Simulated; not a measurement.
Input file:

```yaml
crystal:
  periodic: [false, false, false]
  atoms:
    - {symbol: Si, position_ang: [0.000000, 0.000000, 0.000000]}
    - {symbol: H, position_ang: [-0.011166, 1.090859, 1.083779]}
    - {symbol: H, position_ang: [-0.016843, -1.083830, 1.090736]}
    - {symbol: H, position_ang: [0.016843, 1.083830, -1.090736]}
    - {symbol: H, position_ang: [0.011166, -1.090859, -1.083779]}
basis:
  gaussian: {orbitals: def2-mTZVP}
total_charge: 1
magnetization: {spin_polarized: false, initial_magnetization: 4}
correlation: {method: ccsdt_q_b, electrons: outside_noble_gas, diis_vectors: 1}
```

```sh
$ dft run in.yaml --threads 1 --pin off --events-out ev --progress --plain --max-ram 2393MiB
```

Q: How does this run end?

A: Refused. The input was made wrong on purpose (multiplicity of wrong parity), so the run isn't a sound calculation of what was asked.
```
Error: a molecule whose nuclei and cores have a total charge of 18 cannot have a net charge of 1 together with 4 unpaired electrons
```

Cost: the run behind this (5 atoms in its input) lasted 0.03 s of wall time on one thread of Intel Xeon Platinum 8259CL. The host was shared with other jobs. The program was a development build.
